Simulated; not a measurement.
in.yaml

```yaml
crystal:
  periodic: [false, false, false]
  atoms:
    - {symbol: Li, position_ang: [0.000000, 0.000000, 2.377267]}
    - {symbol: Mg, position_ang: [0.000000, 0.000000, -0.412633]}
    - {symbol: H, position_ang: [0.000000, 0.000000, -1.964633]}
basis:
  gaussian: {orbitals: cc-pVTZ}
magnetization: {spin_polarized: true, initial_magnetization: 0}
correlation: {method: ccsdt_q, electrons: outside_noble_gas}
```

```sh
$ dft run in.yaml --threads 1 --pin off --events-out ev --progress --plain --max-ram 2393MiB
```

Output:

```
869 factors; integrals over basis functions are off by at most 2.6e-7 eV
mean field evaluation 1: about -5648.7529 eV, gradient 5.1e0 eV
mean field evaluation 2: about -5648.7677 eV, gradient 5.2e0 eV
mean field evaluation 4: about -5649.2418 eV, gradient 3.0e-1 eV
mean field evaluation 8: about -5649.2439 eV, gradient 2.4e-4 eV
mean field evaluation 16: about -5649.2460 eV, gradient 6.8e-2 eV
mean field evaluation 32: about -5649.2411 eV, gradient 3.4e-1 eV
mean field evaluation 64: about -5649.2185 eV, gradient 4.3e-1 eV
mean field evaluation 96: about -5647.4865 eV, gradient 1.6e-2 eV
mean field evaluation 128: about -5647.5525 eV, gradient 1.8e0 eV
mean field evaluation 160: about -5645.7838 eV, gradient 2.6e-2 eV
mean field evaluation 192: about -5647.9780 eV, gradient 1.8e0 eV
mean field evaluation 224: about -5647.3076 eV, gradient 1.4e-3 eV
mean field evaluation 256: about -5647.3076 eV, gradient 1.0e-3 eV
mean field evaluation 288: about -5645.2549 eV, gradient 1.9e-2 eV
mean field -5649.24697813 eV, -207.6059972492 hartree, gradient 2.0e-6 eV, S^2 0.092177; 10 other end points of the search recorded, 0 dependent functions left out
determinant -5649.24697813 eV, -207.6059972492 hartree, with singles and doubles -5651.28905254 eV, -207.6810420995 hartree
determinant -5647.48728522 eV, -207.5413297273 hartree, with singles and doubles -5649.02011557 eV, -207.5976602037 hartree
determinant -5647.30757715 eV, -207.5347255778 hartree, with singles and doubles -5649.21682261 eV, -207.6048890542 hartree
determinant -5645.78384849 eV, -207.4787295824 hartree, with singles and doubles -5647.24540548 eV, -207.5324408110 hartree
determinant -5649.24390716 eV, -207.6058843932 hartree, with singles and doubles -5651.29744772 eV, -207.6813506167 hartree
determinant -5649.24697813 eV, -207.6059972492 hartree, with singles and doubles -5651.20354469 eV, -207.6778997438 hartree
determinant -5649.24390716 eV, -207.6058843932 hartree, with singles and doubles -5651.20405249 eV, -207.6779184053 hartree
6 core orbitals not correlated: weight in the atoms' cores, before any rotation towards them, 1.000 or more for the frozen orbitals, at most 0.000 for the correlated occupied ones
reference -5649.24390716 eV, -207.6058843932 hartree; 2, 2 occupied and 70, 70 virtual orbitals, 869 factors
second order -1.46849097 eV of doubles, -0.00000000 eV of singles
cycle   1  -1.76718483 eV  change   -3.0e-1 eV  update   6.9e-2
cycle   2  -1.98164326 eV  change   -2.1e-1 eV  update   3.4e-2
cycle   3  -1.98763931 eV  change   -6.0e-3 eV  update   9.4e-3
cycle   4  -1.99017420 eV  change   -2.5e-3 eV  update   4.8e-3
cycle   5  -1.99135676 eV  change   -1.2e-3 eV  update   1.9e-3
cycle   6  -1.99121415 eV  change    1.4e-4 eV  update   7.9e-4
cycle   7  -1.99108387 eV  change    1.3e-4 eV  update   2.8e-4
cycle   8  -1.99114551 eV  change   -6.2e-5 eV  update   1.1e-4
cycle   9  -1.99118315 eV  change   -3.8e-5 eV  update   4.4e-5
cycle  10  -1.99117571 eV  change    7.4e-6 eV  update   1.8e-5
cycle  11  -1.99116945 eV  change    6.3e-6 eV  update   7.2e-6
cycle  12  -1.99116808 eV  change    1.4e-6 eV  update   2.9e-6
cycle  13  -1.99116763 eV  change    4.5e-7 eV  update   1.4e-6
cycle  14  -1.99116835 eV  change   -7.2e-7 eV  update   6.6e-7
cycle  15  -1.99116876 eV  change   -4.2e-7 eV  update   2.8e-7
perturbative correction -0.00094214 eV, -0.0000346230 hartree
Total energy: -5651.23601807 eV, -207.6790931186 hartree
```

Ran on 1 thread of Arm Neoverse V2, shared host: 35 s wall, 0.62 GiB peak host memory.
